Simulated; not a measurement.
Relaxation path of [hydrogen isocyanide]+ (intended: bonds C1–N2, N2–H3) (bond N2-H3 stretched by 1.4 A). Calculation: frozen-core CCSD(T)/def2-TZVP, unrestricted.

```xyz
3

C      1.5488     0.2659     0.0000
N      0.4073     0.0700     0.0000
H     -1.9560    -0.3359     0.0000
```
Charge +1, spin multiplicity 2.

Energy above the end point at the optimiser's evaluations (trial steps that it rejected included):

```
evaluation  kcal/mol
----------  --------
1             121.88
2             104.52
3              80.52
4              48.88
5              14.07
6               4.02
7               0.26
8               0.01
9               0.00
10              0.00
11              0.00
```

Distances along the way (Å):

| evaluation | N2–H3 | C1–N2 |
|---|---|---|
| 1 | 2.40 | 1.16 |
| 3 | 1.81 | 1.16 |
| 5 | 1.22 | 1.17 |
| 7 | 1.05 | 1.14 |
| 9 | 1.02 | 1.14 |
| 11 | 1.02 | 1.14 |

Outcome: the intended bonds are there; minimum (C∞v). <S²> of the reference determinant is 1.06 against 0.75 for a pure state, so the reference is a mixture of spin states; coupled cluster usually removes much, but not all, of this contamination. The T1 diagnostic is 0.056, a warning sign for a single-reference method.
